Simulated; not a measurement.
`C[C@H]1O[C@@H]1Cl` + H₂ → `ClC1CO1` + CH₄ at 600 K and 1 bar (hydrogenolysis of a C–C bond).

Gas-phase electronic energies from the program, PBE0-D4/def2-TZVP geometries. CCSD(T)/CBS is the MP2 limit (def2-TZVPP, def2-QZVPP) plus CCSD(T) − MP2 in def2-TZVPP, frozen cores. This one scheme is used for every species.

```json
{"species": "`C[C@H]1O[C@@H]1Cl`", "CCSD(T)/CBS energy (Eh)": "-652.07421", "H − E (kJ/mol)": "251.6", "S (J/(mol·K))": "387.0"}
{"species": "H₂", "CCSD(T)/CBS energy (Eh)": "-1.17544", "H − E (kJ/mol)": "43.9", "S (J/(mol·K))": "150.8"}
{"species": "`ClC1CO1`", "CCSD(T)/CBS energy (Eh)": "-612.80515", "H − E (kJ/mol)": "164.8", "S (J/(mol·K))": "333.0"}
{"species": "CH₄", "CCSD(T)/CBS energy (Eh)": "-40.46206", "H − E (kJ/mol)": "140.4", "S (J/(mol·K))": "215.7"}
```

H − E and S are ideal-gas, rigid-rotor, harmonic terms from PBE0-D4/def2-TZVP, for one conformer and one mirror image of each species. For small species the MP2-based limit differs from directly extrapolated CCSD(T) by up to some mEh (0.8 for H₂); such offsets cancel only in part. 1 Eh = 2625.50 kJ/mol, R = 8.31446 J/(mol·K).

**Question.** By hand: ΔE, ΔH, ΔS and ΔG.

**Answer.** ΔE = (-612.80515) + (-40.46206) − (-652.07421) − (-1.17544) = -0.01756 Eh = -46.1 kJ/mol. Δ(H − E) = 164.8 + 140.4 − 251.6 − 43.9 = 9.7, so ΔH = -36.4 kJ/mol. ΔS = 333.0 + 215.7 − 387.0 − 150.8 = 10.9 J/(mol·K). ΔG = -36.4 − 600 × (10.9)/1000 = -42.9 kJ/mol.

**Question.** By hand: the equilibrium constant, and the temperature at which ΔG would vanish if ΔH and ΔS stayed fixed.

**Answer.** log₁₀ K = −ΔG/(RT ln 10) = 3.7. ΔH and −TΔS have one sign here, so there is no such temperature.

The number of gas molecules stays the same, so ΔS is small and ΔH decides. A doubt of 5 kJ/mol in ΔE shifts log₁₀ K by 0.4 here. Other conformers and mirror images would add mixing entropy, several J/(mol·K) or more a flexible species. These are equilibria of isolated gas molecules and say nothing of rates. Largest T1 diagnostic: 0.011 (customary marks: 0.02 for closed shells, 0.045 for open ones).

ΔS is within the doubt of such terms, so its sign, and with it that verdict, could turn.

Wall-clock times of runs on species here (2 to 10 atoms): PBE0-D4/def2-TZVPP single point (4 runs), 0.05 to 1.5 s each on 2 to 4 threads; CCSD(T)/def2-QZVPP single point (2 runs), 0.15 to 4.8 s each on 2 threads; PBE0-D4/def2-TZVP relaxation (4 runs), 0.15 to 11 s each on 2 to 4 threads; MP2/def2-QZVPP single point (2 runs), 8 to 9.5 s each on 4 threads; CCSD(T)/def2-TZVPP single point (4 runs), 0.1 to 28 s each on 2 to 4 threads; PBE0-D4/def2-TZVP vibrational analysis (4 runs), 0.15 to 61 s each on 2 to 4 threads. The processor was Intel Xeon 6975P-C (where recorded). Some hosts were shared, and the program was a development build.
